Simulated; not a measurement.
`NC(=O)CCl` + H₂ → `CC(N)=O` + HCl at 400 K and 1 bar (hydrogenolysis of a C–Cl bond).

Isolated molecules relaxed with PBE0-D4/def2-TZVP; ΔE leaves out vibrations. CCSD(T)/CBS is the MP2 limit (def2-TZVPP, def2-QZVPP) plus CCSD(T) − MP2 in def2-TZVPP, frozen cores. This one scheme is used for every species. One conformer a species, not always the lowest.

```
    species  CCSD(T)/CBS energy (Eh)  H − E (kJ/mol)  S (J/(mol·K))
`NC(=O)CCl`               -668.17817           199.6          347.4
         H₂                 -1.17544            38.0          139.0
  `CC(N)=O`               -209.00436           218.3          330.6
        HCl               -460.38127            29.6          195.4
```

H − E and S are ideal-gas, rigid-rotor, harmonic terms from PBE0-D4/def2-TZVP, for one conformer and one mirror image of each species. For small species the MP2-based limit differs from directly extrapolated CCSD(T) by up to some mEh (0.8 for H₂); such offsets cancel only in part. 1 Eh = 2625.50 kJ/mol, R = 8.31446 J/(mol·K).

Problem. By hand: ΔE, ΔH, ΔS and ΔG.

Solution. ΔE = (-209.00436) + (-460.38127) − (-668.17817) − (-1.17544) = -0.03202 Eh = -84.1 kJ/mol. Δ(H − E) = 218.3 + 29.6 − 199.6 − 38.0 = 10.3, so ΔH = -73.8 kJ/mol. ΔS = 330.6 + 195.4 − 347.4 − 139.0 = 39.6 J/(mol·K). ΔG = -73.8 − 400 × (39.6)/1000 = -89.6 kJ/mol.

Problem. By hand: the equilibrium constant, and the temperature at which ΔG would vanish if ΔH and ΔS stayed fixed.

Solution. log₁₀ K = −ΔG/(RT ln 10) = 11.7. ΔH and −TΔS have one sign here, so there is no such temperature.

ΔH outweighs TΔS. A doubt of 5 kJ/mol in ΔE shifts log₁₀ K by 0.7 here. Other conformers and mirror images would add mixing entropy, several J/(mol·K) or more a flexible species. Modes under 60 cm⁻¹, often nearly free rotors, make the harmonic entropy too high. These are equilibria of isolated gas molecules and say nothing of rates. Largest T1 diagnostic: 0.014 (customary marks: 0.02 for closed shells, 0.045 for open ones).

Wall times of runs on species here (2 to 9 atoms): CCSD(T)/def2-QZVPP single point (2 runs), 0.15 to 0.95 s each on 2 threads; PBE0-D4/def2-TZVPP single point (4 runs), 0.05 to 4.4 s each on 2 to 4 threads; PBE0-D4/def2-TZVP relaxation (4 runs), 0.15 to 42 s each on 2 to 4 threads; MP2/def2-QZVPP single point (2 runs), 11 to 28 s each on 2 to 4 threads; CCSD(T)/def2-TZVPP single point (4 runs), 0.1 s to 3.4 min each on 2 to 4 threads; PBE0-D4/def2-TZVP vibrational analysis (4 runs), 0.15 s to 3.4 min each on 2 to 4 threads. The processor was Arm Neoverse V1 (where recorded). Some hosts were shared, so the times are rough. The program was a development build.
